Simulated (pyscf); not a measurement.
# Routes from H₂N–SiH₂• (SMILES N[SiH2]) + HCl (SMILES Cl)

Candidate steps break at most two bonds and form at most two. Each was searched with GFN2-xTB (tblite) first. Single points on ωB97X-D3(BJ)/def2-SVP structures (PySCF, gas phase). Correlated levels are frozen-core, on RHF or UHF. ΔMP2 is the change of the MP2 total energy from the triple- to the quadruple-zeta basis. Energies: CCSD(T)/def2-TZVPP + ΔMP2(QZVPP), eV, from the separated reactants, doublet surface; ΔG‡ with ideal gas, 1 atm, RRHO with modes under 100 cm⁻¹ raised to 100, one conformer, R ln 2 for chiral ones without a mode under 150 cm⁻¹.

```tsv
products	type	ΔE‡	ΔE	ΔG‡ 298 K	ΔG‡ 900 K	ν‡ (cm⁻¹)
•H₂Si–Cl + NH₃	four-centre exchange	0.18	-0.47	0.59	1.46	804i
H₂N–SiH₂–Cl + H•	chlorine-atom transfer	0.36	-0.36	0.73	1.57	339i
```

Row 1: On the reactant side the descent ends in a complex, 0.19 eV under the separated species and 0.23 eV under the saddle at ωB97X-D3(BJ)/def2-TZVP. On the product side the descent ends in an adduct with a N–Si contact, 0.06 eV under the separated species and 0.63 eV under the saddle at ωB97X-D3(BJ)/def2-TZVP. Row 2: On the reactant side the descent ends in a complex, 0.19 eV under the separated species and 0.32 eV under the saddle at ωB97X-D3(BJ)/def2-TZVP. 

Plain bond fissions and candidates not yet searched are not listed, and one of them may be faster. Each barrier is that of the saddle found; lower ones may exist. The CCSD(T) − MP2 part came from the unnamed code, without density fitting, on the same reference.
